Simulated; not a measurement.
Input for the program: R-CCSD(T)/cc-pVTZ on C4H6 (SMILES C=CC=C), a point of a torsion scan.

Input:
```yaml
crystal:
  periodic: [false, false, false]
  atoms:
    - {symbol: C, position_ang: [1.30001494, 1.12029191, 0.66970562]}
    - {symbol: C, position_ang: [0.51329625, 0.07026082, 0.51994502]}
    - {symbol: C, position_ang: [-0.49052462, -0.05964454, -0.54997724]}
    - {symbol: C, position_ang: [-0.30513202, -0.75975583, -1.65425755]}
    - {symbol: H, position_ang: [1.24394937, 1.96631221, 0.00426219]}
    - {symbol: H, position_ang: [2.02846455, 1.18069087, 1.46049710]}
    - {symbol: H, position_ang: [0.59191156, -0.77450616, 1.19484944]}
    - {symbol: H, position_ang: [-1.41742308, 0.48001506, -0.39200636]}
    - {symbol: H, position_ang: [-1.05828292, -0.82830403, -2.42086090]}
    - {symbol: H, position_ang: [0.61283407, -1.29484945, -1.83518428]}
basis:
  gaussian:
    orbitals: cc-pVTZ
magnetization: {spin_polarized: false}
correlation: {method: ccsd_t, electrons: outside_noble_gas}
scf: {lower_state_search: off}
```

Output:

```
WARN dft: RAYON_NUM_THREADS=2 ignored (pool sized by the plan → 2); use --threads N
Functional definition: HF
these checks for a lower state are left out or cut short: stability, starts, cluster_reference, orbital_swaps, neighbouring_geometries, increment
integrals: 0.87 GiB planned
1151 factors; integrals over basis functions are off by at most 8.2e-4 eV
mean field: 0.53 GiB planned
mean field evaluation 1: about -4214.1667 eV, gradient 3.1e1 eV
mean field evaluation 2: about -4214.1702 eV, gradient 3.1e1 eV
mean field evaluation 4: about -4216.8730 eV, gradient 2.9e0 eV
mean field evaluation 8: about -4216.9015 eV, gradient 1.9e-1 eV
mean field -4216.90163865 eV, -154.9682769017 hartree, gradient 2.6e-6 eV, S^2 0.000000; 0 other end points of the search recorded, 0 dependent functions left out
4 core orbitals not correlated
reference -4216.90163865 eV, -154.9682769017 hartree; 11, 11 occupied and 189, 189 virtual orbitals, 1151 factors
second order -17.64535967 eV of doubles, -0.00000000 eV of singles
coupled cluster: 2.70 GiB planned
cycle   1  -18.08259830 eV  change   -4.4e-1 eV  update   8.8e-2
cycle   2  -18.56164843 eV  change   -4.8e-1 eV  update   2.9e-2
cycle   3  -18.65129465 eV  change   -9.0e-2 eV  update   1.3e-2
cycle   4  -18.64886180 eV  change    2.4e-3 eV  update   3.4e-3
cycle   5  -18.65017984 eV  change   -1.3e-3 eV  update   1.0e-3
cycle   6  -18.65035671 eV  change   -1.8e-4 eV  update   2.6e-4
cycle   7  -18.65030768 eV  change    4.9e-5 eV  update   7.5e-5
cycle   8  -18.65032677 eV  change   -1.9e-5 eV  update   3.0e-5
cycle   9  -18.65033165 eV  change   -4.9e-6 eV  update   1.1e-5
perturbative correction -0.85183898 eV, -0.0313045051 hartree
Total energy: -4236.40380928 eV, -155.6849684533 hartree
Checks for a lower state left out: stability, starts, cluster_reference, orbital_swaps, neighbouring_geometries, increment
```

The calculation finished and met its thresholds.

Cost: around 2.1 core-minutes (rough).
